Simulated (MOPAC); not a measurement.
**AlSiPH4 (SMILES [AlH]1[SiH2][PH]1): MNDOD (COSMO thf)**

Aim: the vertical ionisation energy of AlSiPH4 at MNDOD (COSMO thf), from 2 runs. 

Program for the calculation: MOPAC 23.2.5.

7 further runs of the same task are left out: 1 that didn't finish, 6 set aside as unsound or not needed.

## (1) Starting point

AlSiPH4 has 7 atoms, charge 0, and is taken as a singlet. SMILES: `[AlH]1[SiH2][PH]1`. The shape comes from GFN2-xTB, which is rough for such elements, and wasn't checked as a minimum.

Bond lengths: Al1–Si2 2.402 Å, Al1–P3 2.275 Å, Al1–H4 1.578 Å, Si2–H5 1.482 Å, Si2–H6 1.482 Å, P3–H7 1.404 Å. Angles: Si2–Al1–P3 66.5°, Al1–Si2–H5 131.5°, Al1–Si2–H6 123.6°, Si2–Al1–H4 144.1°, P3–Al1–H4 149.4°, Al1–P3–H7 85.5°, H5–Si2–H6 102.2°. A long bond or contact: Si2–P3 2.566 Å.

## (2) The energy at MNDOD (COSMO thf)

Contents of job.mop:

```
MNDOD PL BONDS 1SCF EPS=7.43 AUX(PRECISION=6) THREADS=1
AlH4PSi, MNDOD

Al    -1.155090    -0.693600    -0.564600
Si     0.155030     1.139220     0.268220
P      0.595220    -1.345760     0.734540
H     -2.397310    -1.072840    -1.460610
H      1.477210     1.668970    -0.142820
H      0.003060     1.702360     1.630870
H      1.321870    -1.398350    -0.465600
```

Command:

```bash
$ mopac job.mop
```

job.out:

```text
MOPAC v23.2.5
MNDOD CALCULATION RESULTS

 *  MNDOD      - The MNDOD Hamiltonian to be used
 *  EPS=7.43   - USE COSMO IMPLICIT SOLVATION MODEL
 *  1SCF       - DO 1 SCF AND THEN STOP
 *  THREADS=1  - MULTI-THREADING NOT USED
 *  AUX        - OUTPUT AUXILIARY INFORMATION
 *  BONDS      - FINAL BOND-ORDER MATRIX TO BE PRINTED
 *  PL         - MONITOR CONVERGENCE IN DENSITY MATRIX
MNDOD PL BONDS 1SCF EPS=7.43 AUX(PRECISION=6) THREADS=1
 AlH4PSi, MNDOD

   ATOM   CHEMICAL          X               Y               Z
  NUMBER   SYMBOL      (ANGSTROMS)     (ANGSTROMS)     (ANGSTROMS)

     1      Al         -1.15509000  *  -0.69360000  *  -0.56460000  *
     2      Si          0.15503000  *   1.13922000  *   0.26822000  *
     3       P          0.59522000  *  -1.34576000  *   0.73454000  *
     4       H         -2.39731000  *  -1.07284000  *  -1.46061000  *
     5       H          1.47721000  *   1.66897000  *  -0.14282000  *
     6       H          0.00306000  *   1.70236000  *   1.63087000  *
     7       H          1.32187000  *  -1.39835000  *  -0.46560000  *

          CARTESIAN COORDINATES

    NO.       ATOM           X           Y           Z

     1        Al         -1.1551     -0.6936     -0.5646
     2        Si          0.1550      1.1392      0.2682
     3         P          0.5952     -1.3458      0.7345
     4         H         -2.3973     -1.0728     -1.4606
     5         H          1.4772      1.6690     -0.1428
     6         H          0.0031      1.7024      1.6309
     7         H          1.3219     -1.3984     -0.4656

           Empirical Formula: H4 Al Si P  =     7 atoms

      MOLECULAR POINT GROUP   :   C1

      RHF CALCULATION, NO. OF DOUBLY OCCUPIED LEVELS = 8

 ITERATION   1 PLS= 0.100E+01 0.000E+00 ENERGY     1989.238159 DELTAE 1889.2381592
 ITERATION   2 PLS= 0.121E+01 0.000E+00 ENERGY      110.479172 DELTAE-1878.7589871
 ITERATION   3 PLS= 0.868E-01 0.000E+00 ENERGY       77.211501 DELTAE  -33.2676710
 ITERATION   4 PLS= 0.638E-01 0.000E+00 ENERGY      -22.053287 DELTAE  -99.2647881
 ITERATION   5 PLS= 0.174E-01 0.000E+00 ENERGY       50.110154 DELTAE   72.1634412
 ITERATION   6 PLS= 0.282E-01 0.000E+00 ENERGY       48.382342 DELTAE   -1.7278125
 ITERATION   7 PLS= 0.213E-01 0.000E+00 ENERGY       46.773515 DELTAE   -1.6088267
 ITERATION   8 PLS= 0.105E-01 0.000E+00 ENERGY       47.860240 DELTAE    1.0867250
 ITERATION   9 PLS= 0.281E-02 0.000E+00 ENERGY       47.851325 DELTAE   -0.0089153
 ITERATION  10 PLS= 0.147E-02 0.000E+00 ENERGY       47.846001 DELTAE   -0.0053232
 ITERATION  11 PLS= 0.198E-03 0.000E+00 ENERGY       47.848825 DELTAE    0.0028238
 ITERATION  12 PLS= 0.688E-04 0.000E+00 ENERGY       47.848812 DELTAE   -0.0000131
 ITERATION   1 PLS= 0.449E-04 0.000E+00 ENERGY       41.076557 DELTAE  -58.9234432
 ITERATION   2 PLS= 0.401E-01 0.000E+00 ENERGY       39.759302 DELTAE   -1.3172550
 ITERATION   3 PLS= 0.232E-01 0.000E+00 ENERGY       39.275561 DELTAE   -0.4837409
 ITERATION   4 PLS= 0.175E-01 0.000E+00 ENERGY       37.713617 DELTAE   -1.5619434
 ITERATION   5 PLS= 0.423E-02 0.000E+00 ENERGY       38.750877 DELTAE    1.0372599
 ITERATION   6 PLS= 0.280E-02 0.000E+00 ENERGY       38.743537 DELTAE   -0.0073401
 ITERATION   7 PLS= 0.205E-02 0.000E+00 ENERGY       38.724246 DELTAE   -0.0192916
 ITERATION   8 PLS= 0.510E-03 0.000E+00 ENERGY       38.736434 DELTAE    0.0121882
 ITERATION   9 PLS= 0.377E-03 0.000E+00 ENERGY       38.736301 DELTAE   -0.0001333
 ITERATION  10 PLS= 0.283E-03 0.000E+00 ENERGY       38.735927 DELTAE   -0.0003734
 ITERATION  11 PLS= 0.692E-04 0.000E+00 ENERGY       38.736167 DELTAE    0.0002396

 -------------------------------------------------------------------------------
 MNDOD PL BONDS 1SCF EPS=7.43 AUX(PRECISION=6) THREADS=1
 AlH4PSi, MNDOD

     1SCF WAS SPECIFIED, SO BFGS WAS NOT USED
     SCF FIELD WAS ACHIEVED

                              MNDOD CALCULATION

          FINAL HEAT OF FORMATION =         38.73616 KCAL/MOL =     162.07211 KJ/MOL
          VAN DER WAALS AREA      =        129.86 SQUARE ANGSTROMS

          DIELECTRIC ENERGY       =         -0.55046 EV
          COSMO AREA              =        129.86 SQUARE ANGSTROMS
          COSMO VOLUME            =        126.66 CUBIC ANGSTROMS

          IONIZATION POTENTIAL    =          8.676162 EV
          HOMO LUMO ENERGIES (EV) =         -8.676 -0.472
          NO. OF FILLED LEVELS    =          8
          MOLECULAR WEIGHT        =         90.0724         POINT GROUP:  C1

          MOLECULAR DIMENSIONS (Angstroms)

            Atom       Atom       Distance
            H     5    H     4     4.92605
            H     7    H     6     3.76668
            P     3    H     5     2.26218

          SCF CALCULATIONS        =          2

          WALL-CLOCK TIME         =      0.020 SECONDS
          COMPUTATION TIME        =      0.020 SECONDS

   ATOM   CHEMICAL          X               Y               Z
  NUMBER   SYMBOL      (ANGSTROMS)     (ANGSTROMS)     (ANGSTROMS)

     1      Al         -1.15509000  *  -0.69360000  *  -0.56460000  *
     2      Si          0.15503000  *   1.13922000  *   0.26822000  *
     3       P          0.59522000  *  -1.34576000  *   0.73454000  *
     4       H         -2.39731000  *  -1.07284000  *  -1.46061000  *
     5       H          1.47721000  *   1.66897000  *  -0.14282000  *
     6       H          0.00306000  *   1.70236000  *   1.63087000  *
     7       H          1.32187000  *  -1.39835000  *  -0.46560000  *

                             CARTESIAN COORDINATES

   1   Al       -1.155090000    -0.693600000    -0.564600000
   2   Si        0.155030000     1.139220000     0.268220000
   3    P        0.595220000    -1.345760000     0.734540000
   4    H       -2.397310000    -1.072840000    -1.460610000
   5    H        1.477210000     1.668970000    -0.142820000
   6    H        0.003060000     1.702360000     1.630870000
   7    H        1.321870000    -1.398350000    -0.465600000

           Empirical Formula: H4 Al Si P  =     7 atoms

      MOLECULAR POINT GROUP   :   C1

                  EIGENVALUES
 -19.05342 -17.24714 -14.00356 -13.15964 -12.59981 -11.30739  -9.88721  -8.67616
  -0.47157  -0.23197   0.36853   0.84658   2.27291   2.59245   2.64458   3.04489
  10.83024  11.20288  11.61922  12.11855  12.27917  12.43604  13.09453  13.25067
  13.38053  13.58681  13.87811  14.00388  14.35919  14.52119  14.60186

              NET ATOMIC CHARGES AND DIPOLE CONTRIBUTIONS

  ATOM NO.   TYPE          CHARGE      No. of ELECS.   s-Pop       p-Pop       d-Pop
    1         Al           0.685643        2.3144     0.91629     1.19554     0.20252
    2         Si           0.544980        3.4550     1.26537     2.03044     0.15921
    3          P          -0.574855        5.5749     1.73360     3.75975     0.08151
    4          H          -0.251804        1.2518     1.25180
    5          H          -0.216536        1.2165     1.21654
    6          H          -0.230203        1.2302     1.23020
    7          H           0.042774        0.9572     0.95723
 DIPOLE           X         Y         Z       TOTAL
 POINT-CHG.    -3.410     1.806    -3.169     4.993
 HYBRID         0.740     0.122    -0.036     0.751
 SUM           -2.670     1.928    -3.205     4.596

          ATOMIC ORBITAL ELECTRON POPULATIONS

     Atom    s        px        py        pz      x^2-y^2     xz        z^2       yz        xy
    1 Al   0.91629   0.43128   0.49846   0.26581   0.05479   0.04839   0.02810   0.02580   0.04543
    2 Si   1.26537   0.79377   0.50984   0.72683   0.03625   0.01791   0.02900   0.03712   0.03894
    3  P   1.73360   1.16277   1.43786   1.15913   0.01854   0.02569   0.01805   0.00932   0.00992
    4  H   1.25180
    5  H   1.21654
    6  H   1.23020
    7  H   0.95723

          BONDING CONTRIBUTION OF EACH M.O.

  1.6892  1.6872  1.9339  1.8894  1.9297  1.1995  1.5853  1.4582 -0.2316 -1.7287
 -1.5836 -1.4337 -1.3382 -1.7073 -1.6812 -1.7275 -0.0907 -0.1057 -0.0880 -0.0839
 -0.0995 -0.2022 -0.1253 -0.0824 -0.1910 -0.0963 -0.1401 -0.1185 -0.1975 -0.0803
 -0.2392

            (VALENCIES)   BOND ORDERS

     1 Al     (3.028)     3  P 1.111     2 Si 0.901     4  H 0.895     7  H 0.060     6  H 0.031     5  H 0.031

     2 Si     (3.576)     1 Al 0.901     5  H 0.899     6  H 0.891     3  P 0.852     7  H 0.018     4  H 0.015

     3  P     (2.934)     1 Al 1.111     7  H 0.918     2 Si 0.852     4  H 0.025     6  H 0.014     5  H 0.014

     4  H     (0.937)     1 Al 0.895     3  P 0.025     2 Si 0.015

     5  H     (0.953)     2 Si 0.899     1 Al 0.031     3  P 0.014

     6  H     (0.947)     2 Si 0.891     1 Al 0.031     3  P 0.014

     7  H     (0.998)     3  P 0.918     1 Al 0.060     2 Si 0.018

 *                    *
 * JOB ENDED NORMALLY *
 *                    *

 TOTAL JOB TIME:             0.03 SECONDS

 == MOPAC DONE ==
```

Run time: 0.04 s. Hardware: 1 thread of Arm Neoverse N1, shared host.

## (3) The doublet cation

Contents of calc.mop:

```
MNDOD 1SCF EPS=7.43 DOUBLET BONDS PL UHF CHARGE=1 AUX(PRECISION=6) THREADS=1
AlH4PSi, MNDOD

Al    -1.155090    -0.693600    -0.564600
Si     0.155030     1.139220     0.268220
P      0.595220    -1.345760     0.734540
H     -2.397310    -1.072840    -1.460610
H      1.477210     1.668970    -0.142820
H      0.003060     1.702360     1.630870
H      1.321870    -1.398350    -0.465600
```

Command:

```bash
$ mopac calc.mop
```

calc.out:

```text
MOPAC v23.2.5
MNDOD CALCULATION RESULTS

 *  MNDOD      - The MNDOD Hamiltonian to be used
 *  DOUBLET    - SPIN STATE DEFINED AS A DOUBLET
 *  UHF        - UNRESTRICTED HARTREE-FOCK CALCULATION
 *
 *
 *
 *                 CHARGE ON SYSTEM = +1
 *
 *
 *
 *  EPS=7.43   - USE COSMO IMPLICIT SOLVATION MODEL
 *  1SCF       - DO 1 SCF AND THEN STOP
 *  THREADS=1  - MULTI-THREADING NOT USED
 *  AUX        - OUTPUT AUXILIARY INFORMATION
 *  BONDS      - FINAL BOND-ORDER MATRIX TO BE PRINTED
 *  PL         - MONITOR CONVERGENCE IN DENSITY MATRIX
MNDOD 1SCF EPS=7.43 DOUBLET BONDS PL UHF CHARGE=1 AUX(PRECISION=6) THREADS=1
 AlH4PSi, MNDOD

   ATOM   CHEMICAL          X               Y               Z
  NUMBER   SYMBOL      (ANGSTROMS)     (ANGSTROMS)     (ANGSTROMS)

     1      Al         -1.15509000  *  -0.69360000  *  -0.56460000  *
     2      Si          0.15503000  *   1.13922000  *   0.26822000  *
     3       P          0.59522000  *  -1.34576000  *   0.73454000  *
     4       H         -2.39731000  *  -1.07284000  *  -1.46061000  *
     5       H          1.47721000  *   1.66897000  *  -0.14282000  *
     6       H          0.00306000  *   1.70236000  *   1.63087000  *
     7       H          1.32187000  *  -1.39835000  *  -0.46560000  *

          CARTESIAN COORDINATES

    NO.       ATOM           X           Y           Z

     1        Al         -1.1551     -0.6936     -0.5646
     2        Si          0.1550      1.1392      0.2682
     3         P          0.5952     -1.3458      0.7345
     4         H         -2.3973     -1.0728     -1.4606
     5         H          1.4772      1.6690     -0.1428
     6         H          0.0031      1.7024      1.6309
     7         H          1.3219     -1.3984     -0.4656

           Empirical Formula: H4 Al Si P  =     7 atoms

      MOLECULAR POINT GROUP   :   C1

 DOUBLET STATE CALCULATION

          UHF CALCULATION, NO. OF ALPHA ELECTRONS =    8
                           NO. OF BETA  ELECTRONS =    7
 ITERATION   1 PLS= 0.100E+01 0.000E+00 ENERGY     2019.601196 DELTAE 1919.6011963
 ITERATION   2 PLS= 0.295E+00 0.344E+00 ENERGY      308.911048 DELTAE-1710.6901482
 ITERATION   3 PLS= 0.407E-01 0.436E-01 ENERGY      274.145267 DELTAE  -34.7657811
 ITERATION   4 PLS= 0.295E-01 0.316E-01 ENERGY      213.504659 DELTAE  -60.6406083
 ITERATION   5 PLS= 0.141E-01 0.256E-01 ENERGY      239.353085 DELTAE   25.8484262
 ITERATION   6 PLS= 0.924E-02 0.234E-01 ENERGY      237.836348 DELTAE   -1.5167364
 ITERATION   7 PLS= 0.882E-02 0.212E-02 ENERGY      237.161383 DELTAE   -0.6749659
 ITERATION   8 PLS= 0.294E-02 0.144E-01 ENERGY      236.913185 DELTAE   -0.2481971
 ITERATION   9 PLS= 0.532E-02 0.640E-02 ENERGY      236.697772 DELTAE   -0.2154130
 ITERATION  10 PLS= 0.403E-02 0.477E-02 ENERGY      235.922388 DELTAE   -0.7753843
 ITERATION  11 PLS= 0.150E-02 0.108E-02 ENERGY      236.439810 DELTAE    0.5174221
 ITERATION  12 PLS= 0.125E-02 0.673E-03 ENERGY      236.435931 DELTAE   -0.0038795
 ITERATION  13 PLS= 0.993E-03 0.493E-03 ENERGY      236.413012 DELTAE   -0.0229191
 ITERATION  14 PLS= 0.121E-03 0.216E-03 ENERGY      236.430487 DELTAE    0.0174751
 ITERATION  15 PLS= 0.389E-04 0.815E-04 ENERGY      236.430440 DELTAE   -0.0000468
 ITERATION   1 PLS= 0.196E-04 0.476E-04 ENERGY      187.058819 DELTAE   87.0588193
 ITERATION   2 PLS= 0.179E-01 0.200E-01 ENERGY      186.263312 DELTAE   -0.7955072
 ITERATION   3 PLS= 0.865E-02 0.296E-02 ENERGY      186.114035 DELTAE   -0.1492767
 ITERATION   4 PLS= 0.431E-02 0.529E-02 ENERGY      185.708696 DELTAE   -0.4053395
 ITERATION   5 PLS= 0.130E-02 0.275E-02 ENERGY      185.953858 DELTAE    0.2451625
 ITERATION   6 PLS= 0.107E-02 0.130E-02 ENERGY      185.949621 DELTAE   -0.0042376
 ITERATION   7 PLS= 0.759E-03 0.908E-03 ENERGY      185.938917 DELTAE   -0.0107035
 ITERATION   8 PLS= 0.227E-03 0.532E-03 ENERGY      185.945124 DELTAE    0.0062065
 ITERATION   9 PLS= 0.118E-03 0.436E-03 ENERGY      185.944937 DELTAE   -0.0001871
 ITERATION  10 PLS= 0.948E-04 0.358E-03 ENERGY      185.943679 DELTAE   -0.0012578
 ITERATION  11 PLS= 0.349E-04 0.562E-04 ENERGY      185.944593 DELTAE    0.0009141

 -------------------------------------------------------------------------------
 MNDOD 1SCF EPS=7.43 DOUBLET BONDS PL UHF CHARGE=1 AUX(PRECISION=6) THREADS=1
 AlH4PSi, MNDOD

     1SCF WAS SPECIFIED, SO BFGS WAS NOT USED
     SCF FIELD WAS ACHIEVED

                              MNDOD CALCULATION

          FINAL HEAT OF FORMATION =        185.94459 KCAL/MOL =     777.99215 KJ/MOL
          VAN DER WAALS AREA      =        129.86 SQUARE ANGSTROMS

          DIELECTRIC ENERGY       =         -2.24819 EV
          COSMO AREA              =        129.86 SQUARE ANGSTROMS
          COSMO VOLUME            =        126.66 CUBIC ANGSTROMS

          IONIZATION POTENTIAL    =         11.003601 EV
          ALPHA SOMO LUMO (EV)    =        -11.004 -1.917
          BETA  SOMO LUMO (EV)    =        -11.229 -4.070
          NO. OF ALPHA ELECTRONS  =          8
          NO. OF BETA  ELECTRONS  =          7
          MOLECULAR WEIGHT        =         90.0724         POINT GROUP:  C1

          MOLECULAR DIMENSIONS (Angstroms)

            Atom       Atom       Distance
            H     5    H     4     4.92605
            H     7    H     6     3.76668
            P     3    H     5     2.26218

          SCF CALCULATIONS        =          2

          WALL-CLOCK TIME         =      0.027 SECONDS
          COMPUTATION TIME        =      0.029 SECONDS

   ATOM   CHEMICAL          X               Y               Z
  NUMBER   SYMBOL      (ANGSTROMS)     (ANGSTROMS)     (ANGSTROMS)

     1      Al         -1.15509000  *  -0.69360000  *  -0.56460000  *
     2      Si          0.15503000  *   1.13922000  *   0.26822000  *
     3       P          0.59522000  *  -1.34576000  *   0.73454000  *
     4       H         -2.39731000  *  -1.07284000  *  -1.46061000  *
     5       H          1.47721000  *   1.66897000  *  -0.14282000  *
     6       H          0.00306000  *   1.70236000  *   1.63087000  *
     7       H          1.32187000  *  -1.39835000  *  -0.46560000  *

                             CARTESIAN COORDINATES

   1   Al       -1.155090000    -0.693600000    -0.564600000
   2   Si        0.155030000     1.139220000     0.268220000
   3    P        0.595220000    -1.345760000     0.734540000
   4    H       -2.397310000    -1.072840000    -1.460610000
   5    H        1.477210000     1.668970000    -0.142820000
   6    H        0.003060000     1.702360000     1.630870000
   7    H        1.321870000    -1.398350000    -0.465600000

           Empirical Formula: H4 Al Si P  =     7 atoms

      MOLECULAR POINT GROUP   :   C1

          ALPHA EIGENVALUES
 -21.19670 -19.03032 -15.41723 -14.51153 -13.95449 -13.46063 -11.53840 -11.00360
  -1.91702  -1.79451  -1.40589  -0.56850   0.73735   0.81476   1.17518   1.52601
   9.36084   9.64993  10.53098  10.65726  10.74282  10.94262  11.37587  11.51972
  12.02242  12.08770  12.62018  12.80701  12.96882  13.17685  13.30425

           BETA EIGENVALUES
 -20.65489 -18.56211 -15.34978 -14.37326 -13.88756 -12.12859 -11.22872  -4.07014
  -1.77344  -1.43858  -0.86266  -0.38194   0.91272   1.10006   1.24801   1.58935
   9.84733  10.18581  10.66265  10.98363  11.15148  11.24500  11.89779  12.07635
  12.26022  12.45668  12.74822  12.89024  13.07328  13.22875  13.45116

              NET ATOMIC CHARGES AND DIPOLE CONTRIBUTIONS

  ATOM NO.   TYPE          CHARGE      No. of ELECS.   s-Pop       p-Pop       d-Pop
    1         Al           0.719723        2.2803     0.93954     1.15214     0.18860
    2         Si           0.783180        3.2168     1.24363     1.82146     0.15173
    3          P           0.101637        4.8984     1.64454     3.17451     0.07932
    4          H          -0.210053        1.2101     1.21005
    5          H          -0.196461        1.1965     1.19646
    6          H          -0.202975        1.2030     1.20298
    7          H           0.004949        0.9951     0.99505
 DIPOLE           X         Y         Z       TOTAL
 POINT-CHG.    -1.641     0.511    -1.356     2.189
 HYBRID         0.265     0.044    -0.301     0.403
 SUM           -1.376     0.555    -1.657     2.224

          ATOMIC ORBITAL ELECTRON POPULATIONS

     Atom    s        px        py        pz      x^2-y^2     xz        z^2       yz        xy
    1 Al   0.93954   0.45309   0.42219   0.27686   0.04076   0.04669   0.02727   0.02573   0.04815
    2 Si   1.24363   0.66948   0.49884   0.65314   0.03402   0.01616   0.02732   0.03636   0.03787
    3  P   1.64454   1.12500   1.02699   1.02251   0.01793   0.02446   0.01625   0.01038   0.01030
    4  H   1.21005
    5  H   1.19646
    6  H   1.20298
    7  H   0.99505

                    (SZ)    =    0.500000
                    (S**2)  =    0.782507

          ATOMIC ORBITAL SPIN POPULATIONS

    Atom   Total    s     px     py     pz   x^2-y^2  xz     z^2    yz     xy
         Atomic
    1 Al -0.0161 -0.026 -0.010  0.017 -0.004  0.010 -0.001  0.001 -0.000 -0.003
    2 Si  0.3037  0.063  0.150 -0.016  0.103  0.003  0.004 -0.000 -0.003 -0.001
    3  P  0.7442  0.097  0.068  0.472  0.114 -0.002 -0.001 -0.001 -0.001 -0.001
    4  H -0.0071 -0.007
    5  H -0.0058 -0.006
    6  H  0.0018  0.002
    7  H -0.0208 -0.021

          BONDING CONTRIBUTION OF EACH ALPHA M.O.

  0.7948  0.7928  0.9914  0.8698  0.9307  0.6786  0.7756  0.7723 -0.7462 -0.1996
 -0.7774 -0.7001 -0.7956 -0.7253 -0.8460 -0.8763 -0.0411 -0.0314 -0.0447 -0.0777
 -0.0502 -0.0524 -0.0817 -0.0439 -0.0895 -0.0636 -0.0686 -0.0575 -0.0794 -0.1280
 -0.0297

          BONDING CONTRIBUTION OF EACH BETA  M.O.

  0.8313  0.9198  0.9939  0.9531  0.9491  0.9162  0.8217 -0.2870 -0.1337 -0.9043
 -0.3065 -0.6756 -0.6779 -0.8454 -0.8134 -0.8519 -0.0382 -0.0481 -0.0332 -0.0497
 -0.0591 -0.0976 -0.0642 -0.0423 -0.0813 -0.0501 -0.0543 -0.0599 -0.0697 -0.1148
 -0.0269

            (VALENCIES)   BOND ORDERS

     1 Al     (2.939)     3  P 1.115     4  H 0.948     2 Si 0.790     7  H 0.063     5  H 0.029     6  H 0.028

     2 Si     (3.484)     5  H 0.938     6  H 0.932     1 Al 0.790     3  P 0.628     7  H 0.019     4  H 0.013

     3  P     (3.352)     1 Al 1.115     7  H 0.949     2 Si 0.628     4  H 0.026     6  H 0.016     5  H 0.016

     4  H     (0.956)     1 Al 0.948     3  P 0.026     2 Si 0.013

     5  H     (0.961)     2 Si 0.938     1 Al 0.029     3  P 0.016

     6  H     (0.959)     2 Si 0.932     1 Al 0.028     3  P 0.016

     7  H     (1.000)     3  P 0.949     1 Al 0.063     2 Si 0.019

 *                    *
 * JOB ENDED NORMALLY *
 *                    *

 TOTAL JOB TIME:             0.04 SECONDS

 == MOPAC DONE ==
```

Run time: 0.06 s. Hardware: 1 thread of Arm Neoverse N1, shared host.

## (4) Results

At MNDOD (COSMO thf):

| quantity | value |
| --- | --- |
| singlet AlSiPH4: dipole moment | 4.60 D |
| singlet AlSiPH4: HOMO energy | -8.68 eV |
| singlet AlSiPH4: LUMO energy | -0.47 eV |
| singlet AlSiPH4: HOMO–LUMO gap | 8.20 eV |
| singlet AlSiPH4: heat of formation | 38.7 kcal/mol |
| doublet cation: HOMO energy (over α and β) | -11.00 eV |
| doublet cation: LUMO energy (over α and β) | -4.07 eV |
| doublet cation: heat of formation | 185.9 kcal/mol |
| doublet cation: ⟨S²⟩ | 0.783 |
| vertical ionisation energy (to the doublet cation) | 6.384 eV |

What this shows: The vertical ionisation energy comes to 6.38 eV (616 kJ/mol). The continuum is in equilibrium with both charges, so this lies below a true vertical value in solution, where the slow polarisation stays frozen.
